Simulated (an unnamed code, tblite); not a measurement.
## Rock-salt LiH, enthalpy of formation

Reference value: -0.470 eV/atom (measured, 298 K, copied from a table, unchecked, no zero-point or thermal correction; as tabulated in NASA TM-4513).

**Question.** What do GFN1-xTB, PBE, PBE-D4, r²SCAN, HSE06 give, and how far is each from the reference?

**Answer.** 
```
level (code)       value (eV/atom)  difference (eV/atom)
-----------------  ---------------  --------------------
GFN1-xTB (tblite)     -0.189 ± 0.1                +0.281
PBE (unnamed code)                -0.416                +0.054
PBE-D4 (unnamed code)             -0.479                -0.009
r²SCAN (unnamed code)             -0.468                +0.002
HSE06 (unnamed code)              -0.451                +0.019
```

Once the reference is moved by up to 0.030 eV/atom (a margin picked here for doubts on the reference and the settings, and for temperature and zero-point motion) and values within 0.010 eV/atom count as equal, the nearest can be r²SCAN (+0.002 eV/atom), PBE-D4 (-0.009 eV/atom) or HSE06 (+0.019 eV/atom). Among them GFN1-xTB (+0.281 eV/atom) misses by most. Within 0.1 eV/atom: PBE, PBE-D4, r²SCAN, HSE06.

The reference isn't brought to a static lattice, while the calculations are for one, so the differences are not the levels' errors alone.  The ± on the GFN1-xTB value is a rough bar: the change against a smaller supercell of the Li metal. GFN1-xTB: the LiH cell moved over 20 % in volume from its start, and the cell of the Li metal reference lies far from the real one at this level, so the value rests on a poor structure of the element too. GFN1-xTB: the method was fitted mainly to molecules. GFN1-xTB: the run uses a supercell at the zone centre in place of a k mesh. HSE06: exact exchange on metals is sensitive to the k mesh and can open a false gap. LiH is taken at each level's own relaxed cell. The unnamed code's density-functional and Hartree–Fock values are scalar-relativistic unless marked +SOC, with PAW data made under PBE.

Differences are worked out from the printed values.

The unnamed code is an electronic-structure program.
